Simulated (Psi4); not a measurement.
# C3H7N (azetidine): wB97M-V/cc-pVDZ

What is the energy change on altering one bond length of C3H7N (azetidine) at wB97M-V/cc-pVDZ? 

The calculation is run with Psi4 1.11.

1 further run of the same task is left out (set aside as unsound or not needed).

## 1. The structure to begin with

C3H7N has 11 atoms, charge 0, and is taken as a singlet. SMILES: `C1CNC1`. The coordinates come from a PBE0-D4/def2-TZVP relaxation.

Bond lengths: C1–C2 1.537 Å, C2–N3 1.472 Å, C1–C4 1.537 Å, N3–C4 1.472 Å, C1–H5 1.090 Å, C1–H6 1.089 Å, C2–H7 1.099 Å, C2–H8 1.093 Å, N3–H9 1.012 Å, C4–H10 1.099 Å, C4–H11 1.093 Å. Some angles: C1–C2–N3 88.6°, C2–C1–C4 85.6°, C2–N3–C4 90.4°, C1–C4–N3 88.6°, C1–C2–H7 111.6°, C1–C2–H8 118.0°, N3–C2–H7 114.1°, N3–C2–H8 114.8°, C2–C1–H5 112.1°, C2–C1–H6 117.8°.

## 2. The energy at wB97M-V/cc-pVDZ

The input, calc.dat:

```
memory 1.6 GB

molecule {
  0 1
  C     -1.31411555     0.89915059    -0.94102692
  C     -1.12312093    -0.62309940     1.52413971
  N      1.22437245    -1.75965628     0.55960460
  C      1.51658080     0.33134458    -1.25012942
  H     -2.45785339    -0.06120823    -2.35968211
  H     -1.88789309     2.87077744    -0.80865160
  H     -0.85084919     0.61520034     3.16848490
  H     -2.62885470    -1.97172134     1.94927139
  H      2.63664038    -1.96873557     1.83142807
  H      2.69089441     1.89579215    -0.55382204
  H      2.19416100    -0.22786318    -3.11961658
  units bohr
  symmetry c1
}

set {
  basis cc-pVDZ
  puream true
  e_convergence 1e-09
  d_convergence 1e-08
  scf_type pk
  dft_radial_points 99
  dft_spherical_points 590
}

e_tot, wfn = energy("wb97m-v", return_wfn=True)
```

On the command line:

```sh
psi4 calc.dat calc.out -n 1
```

calc.out (excerpt; [...] marks lines left out):

```text
[...]
  Running in c1 symmetry.
[...]
  Nuclear repulsion =  129.351746502784465
[...]
  Multiplicity = 1
[...]
  Nalpha       = 16
  Nbeta        = 16
[...]
    Number of basis functions: 91
[...]
   @RKS iter   1:  -172.98710098575759   -1.33008e-01   6.03548e-03 ADIIS/DIIS
[...]
   @RKS iter  11:  -173.15329157058059   -2.57785e-11   9.81817e-09 DIIS
[...]
    Orbital Energies [Eh]
    ---------------------
    Doubly Occupied:
       1A    -14.490449     2A    -10.372983     3A    -10.372979
       4A    -10.349999     5A     -1.050386     6A     -0.833472
       7A     -0.785369     8A     -0.664063     9A     -0.618318
      10A     -0.583973    11A     -0.497946    12A     -0.480273
      13A     -0.458327    14A     -0.425594    15A     -0.412284
      16A     -0.317061
[...]
  @RKS Final Energy:  -173.15329157058059
   => Energetics <=
    Nuclear Repulsion Energy =            129.3517465027844651
    One-Electron Energy =                -488.4493363105762000
    Two-Electron Energy =                 203.7517381094541236
    DFT Exchange-Correlation Energy =     -17.9313587184637484
    Empirical Dispersion Energy =           0.0000000000000000
    VV10 Nonlocal Energy =                  0.1239188462207552
    Total Energy =                       -173.1532915705805920
[...]
 Multipole Moments:
 ------------------------------------------------------------------------------------
     Multipole            Electronic (a.u.)      Nuclear  (a.u.)        Total (a.u.)
 ------------------------------------------------------------------------------------
 L = 1.  Multiply by 2.5417464519 to convert [e a0] to [Debye]
 Dipole X            :          0.5861640           -0.5048609            0.0813030
 Dipole Y            :         -1.1808978            1.5592607            0.3783629
 Dipole Z            :          0.1514707            0.0560613            0.2075320
 Magnitude           :                                                    0.4391335
[...]
```

Wall time 2.9 min (1 thread of Intel Xeon 6975P-C (Granite Rapids), shared host); peak memory 1 GiB.

## 3. The distorted shape

The input, calc.py:

```python
import psi4

psi4.set_memory('1600 MB')
psi4.set_num_threads(1)
psi4.core.set_output_file('psi4.out', False)

molecule = psi4.geometry("""
0 1
C
C 1 1.536508
N 2 1.471533 1 88.5859
C 3 1.471532 2 90.40728 1 19.95255
H 1 1.090029 2 112.13705 3 93.008
H 1 1.088879 5 109.6458 2 -132.803
H 2 1.098777 3 114.06269 4 -93.15591
H 2 1.257 7 108.7817 3 129.61239
H 3 1.011788 4 115.94491 1 -139.29442
H 4 1.098773 3 114.06285 9 -26.18581
H 4 1.093082 10 108.78154 3 -129.61212
symmetry c1
""")

psi4.set_options({
    'basis': 'cc-pVDZ',
    'reference': 'rks',
    'puream': True,
    'e_convergence': 1e-09,
    'd_convergence': 1e-08,
    'scf_type': 'pk',
    'dft_radial_points': 99,
    'dft_spherical_points': 590,
})

energy_value = psi4.energy("wb97m-v")
print(f'wb97m-v energy: {energy_value:.10f} Eh')
for k, v in sorted(psi4.core.scalar_variables().items()):
    print(f'{k:45s} {v:18.10f}')
```

On the command line:

```sh
python calc.py
```

psi4.out (excerpt; [...] marks lines left out):

```text
[...]
  Running in c1 symmetry.
[...]
  Nuclear repulsion =  128.694817545340584
[...]
  Multiplicity = 1
[...]
  Nalpha       = 16
  Nbeta        = 16
[...]
    Number of basis functions: 91
[...]
   @RKS iter   1:  -172.97360153762824   -1.90143e-01   6.06716e-03 DIIS/ADIIS
[...]
   @RKS iter  12:  -173.14254762557621   -3.46745e-12   5.44748e-09 DIIS
[...]
    Orbital Energies [Eh]
    ---------------------
    Doubly Occupied:
       1A    -14.493800     2A    -10.388427     3A    -10.375272
       4A    -10.352136     5A     -1.052660     6A     -0.835356
       7A     -0.779615     8A     -0.661545     9A     -0.619935
      10A     -0.574209    11A     -0.499537    12A     -0.476152
      13A     -0.458554    14A     -0.427527    15A     -0.407211
      16A     -0.317731
[...]
  @RKS Final Energy:  -173.14254762557621
   => Energetics <=
    Nuclear Repulsion Energy =            128.6948175453405838
    One-Electron Energy =                -487.1263874399144242
    Two-Electron Energy =                 203.0547838175822619
    DFT Exchange-Correlation Energy =     -17.8895917887228180
    Empirical Dispersion Energy =           0.0000000000000000
    VV10 Nonlocal Energy =                  0.1238302401381784
    Total Energy =                       -173.1425476255762135
[...]
 Multipole Moments:
 ------------------------------------------------------------------------------------
     Multipole            Electronic (a.u.)      Nuclear  (a.u.)        Total (a.u.)
 ------------------------------------------------------------------------------------
 L = 1.  Multiply by 2.5417464519 to convert [e a0] to [Debye]
 Dipole X            :         -0.3415119            0.8042520            0.4627401
 Dipole Y            :         -1.0487511            1.1581017            0.1093506
 Dipole Z            :          0.6721279           -0.7399049           -0.0677770
 Magnitude           :                                                    0.4802912
[...]
```

Standard output:

```text
wb97m-v energy: -173.1425476256 Eh
CURRENT ENERGY                                   -173.1425476256
CURRENT REFERENCE ENERGY                         -173.1425476256
DD SOLVATION ENERGY                                 0.0000000000
DFT FUNCTIONAL TOTAL ENERGY                      -173.1425476256
DFT TOTAL ENERGY                                 -173.1425476256
DFT VV10 ENERGY                                     0.1238302401
DFT XC ENERGY                                     -17.8895917887
GRID ELECTRONS ALPHA                               15.9999994073
GRID ELECTRONS BETA                                15.9999994073
GRID ELECTRONS TOTAL                               31.9999988147
NUCLEAR REPULSION ENERGY                          128.6948175453
ONE-ELECTRON ENERGY                              -487.1263874399
PCM POLARIZATION ENERGY                             0.0000000000
PE ENERGY                                           0.0000000000
SCF ITERATION ENERGY                             -173.1425476256
SCF ITERATIONS                                     12.0000000000
SCF TOTAL ENERGY                                 -173.1425476256
TWO-ELECTRON ENERGY                               203.0547838176
XC GRID RADIAL POINTS                              99.0000000000
XC GRID SPHERICAL POINTS                          590.0000000000
XC GRID TOTAL POINTS                           601577.0000000000
```

It took 3.1 min on 1 thread of Intel Xeon 6975P-C (Granite Rapids), shared host; peak memory 1 GiB.

## 4. What came out

At wB97M-V/cc-pVDZ:

| quantity | value |
| --- | --- |
| first shape: total energy | -173.15329 Eh |
| first shape: dipole moment | 1.12 D |
| first shape: HOMO energy | -8.63 eV |
| first shape: LUMO energy | 3.59 eV |
| first shape: HOMO–LUMO gap | 12.22 eV |
| distorted shape: total energy | -173.14255 Eh |
| distorted shape: dipole moment | 1.22 D |
| distorted shape: HOMO energy | -8.65 eV |
| distorted shape: LUMO energy | 3.51 eV |
| distorted shape: HOMO–LUMO gap | 12.15 eV |
| energy change with the C2–H8 bond stretched from 1.093 to 1.257 Å | 0.292 eV |

What this shows: With the C2–H8 bond stretched from 1.093 to 1.257 Å the energy rises by 0.29 eV (28.2 kJ/mol). The first shape isn't relaxed at this level, so the change isn't measured from a minimum.
